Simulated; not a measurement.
Program: an electronic-structure code. Geometries: PBE0-D4/def2-TZVP. ΔE: electronic, gas phase. CCSD(T)/CBS adds triple-zeta CCSD(T) − MP2 to the extrapolated MP2 energy (def2 sets, frozen cores). Functionals use def2-TZVPP. One conformer a species, not always the lowest.

Consider the substitution at a C–C bond: `C=C(F)C(C)O` + CH₃NH₂ → `C=C(F)NC` + `CCO`.

```tsv
level	ΔE (kcal/mol)	difference from CCSD(T)/CBS
B2PLYP	0.1	-2.3
PBE0	-0.7	-3.1
HF/def2-TZVPP	-0.3	-2.7
CCSD(T)/def2-TZVPP	2.2	-0.2
HF/def2-QZVPP	-0.3	-2.7
MP2/def2-QZVPP	1.8	-0.6
SCS-MP2/def2-QZVPP	1.7	-0.7
HF/CBS(def2)	-0.3	-2.7
MP2/CBS(def2)	1.9	-0.5
CCSD/CBS(def2)	2.2	-0.2
CCSD(T)/CBS	2.4	0
```

Largest T1 diagnostic among the species: 0.011.

The D4 term adds +0.8 kcal/mol with B3LYP and +0.4 kcal/mol with PBE0; it sums over pairs of atoms, weighted by their polarisabilities, and B3LYP, whose exchange is more repulsive, gets the larger term. In def2-TZVPP, CCSD(T) changes the Hartree–Fock value by +2.5 kcal/mol (the triples alone add +0.2 kcal/mol) and MP2 changes it by +1.9 kcal/mol.

B3LYP here is the variant with VWN-RPA as its local correlation; programs differ in this.

CCSD(T)/CBS has its own doubt, a few kJ/mol and more with outer-core shells, so smaller differences from it don't rank the levels.

Wall-clock times of runs on species here (7 to 13 atoms): PBE0-D4/def2-TZVPP single point (4 runs), 1.1 to 3.7 s each; CCSD(T)/def2-TZVPP single point (4 runs), 7 s to 7.7 min each. They ran on 2 to 4 threads of Arm Neoverse V1 (where recorded). Some hosts were shared with other jobs. The program was a development build.
